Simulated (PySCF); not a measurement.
A side-by-side comparison of computed properties.

First species: RuCp(CO)2(OMe), C8H8O3Ru (singlet state).
Z-matrix (Å and degrees, PBE0-D3(BJ)/def2-SVP geometry), rows numbered from 1:
```
Ru
C   1  2.2676
C   2  1.4403  1   70.14
C   3  1.4176  1   71.49  2   116.55
C   4  1.4396  1   72.49  3   116.65
C   2  1.4170  1   72.56  3  -116.57
H   2  1.0883  1  123.64  3   121.09
H   3  1.0890  1  122.92  2  -122.01
H   4  1.0891  1  122.83  3  -121.38
H   5  1.0881  1  123.72  4  -121.23
H   6  1.0890  1  118.84  2   120.58
C   1  1.8574  2  157.04  3    35.09
O  12  1.1469  1  175.18  2   -16.42
C   1  1.8572  2  100.51  3   -85.12
O  14  1.1469  1  175.17  2    52.73
O   1  2.0052  2  103.88  3   177.32
C  16  1.3745  1  120.98  2   146.56
H  17  1.1139 16  113.89  1   -60.99
H  17  1.1080 16  108.90  1  -179.74
H  17  1.1137 16  113.89  1    61.45
```

Second species: Streptocyanine-5, C₅H₉N₂ (charge +1).
InChI=1S/C5H8N2/c6-4-2-1-3-5-7/h1-6H,7H2/p+1/b2-1+,5-3+,6-4?

Levels: PBE0/def2-SVPD for HOMO energy, LUMO energy, HOMO–LUMO gap and static isotropic polarisability; TDDFT PBE0/def2-SVPD for lowest singlet excitation; TDA PBE0/def2-SVPD for lowest triplet excitation (Tamm–Dancoff). Geometries: PBE0-D3(BJ)/def2-SVP. Each species is one conformer at its optimised geometry, gas phase (atoms past krypton carry core potentials, spin–orbit coupling is left out); the electronic structure was computed with PySCF and density fitting.

The conformers computed, where there is a choice (atom-mapped SMILES and torsion angles):
- `[NH2:1]/[CH:2]=[CH:3]/[CH:4]=[CH:5]/[CH:6]=[NH2+:7]`: C2–C3–C4–C5 180°, C4–C5–C6–N7 180°, H–N1–C2–C3 0°, H–N1–C2–C3 180°

Problem. Which of the two has the higher static isotropic polarisability, and by how much?

Solution. The first: 133.6 au against 106.5 au, a difference of 27.1 au.

Problem. Which of the two has the higher LUMO energy, and by how much?

Solution. The first: -1.15 eV against -6.22 eV, a difference of 5.07 eV.

Problem. Which of the two has the higher T1 energy, and by how much?

Solution. The first: 2.40 eV against 2.18 eV, a difference of 0.22 eV.

Problem. Which of the two has the higher HOMO energy, and by how much?

Solution. The first: -5.81 eV against -10.29 eV, a difference of 4.48 eV.

Problem. Which of the two has the higher S1 energy, and by how much?

Solution. The second: 4.16 eV against 2.87 eV, a difference of 1.29 eV.

Problem. Which has the higher HOMO–LUMO gap?

Solution. The first: 4.66 eV against 4.07 eV, a difference of 0.59 eV.

On the first: The vertical singlet–triplet gap S1 − T1 is 0.47 eV (TDDFT singlet less Tamm–Dancoff triplet; S1: HOMO→LUMO, weight 0.97; T1: HOMO→LUMO, weight 0.95). S1 lies 1.79 eV below the HOMO–LUMO gap; its leading configuration is HOMO→LUMO, weight 0.97. Atoms past krypton carry effective core potentials; spin–orbit coupling is left out.

On the second: The vertical singlet–triplet gap S1 − T1 is 1.98 eV (TDDFT singlet less Tamm–Dancoff triplet; S1: HOMO→LUMO, weight 0.98; T1: HOMO→LUMO, weight 0.99). The 10 singlets span 4.16 to 7.32 eV, and their oscillator strengths add up to 1.19.

Of two timed runs behind this (TDDFT PBE0/def2-SVPD; inputs of 16 to 20 atoms), the shorter needed 64 s of wall time and the longer 5.1 min, on one thread of AMD EPYC (where recorded). Some hosts were shared, so the times are rough.
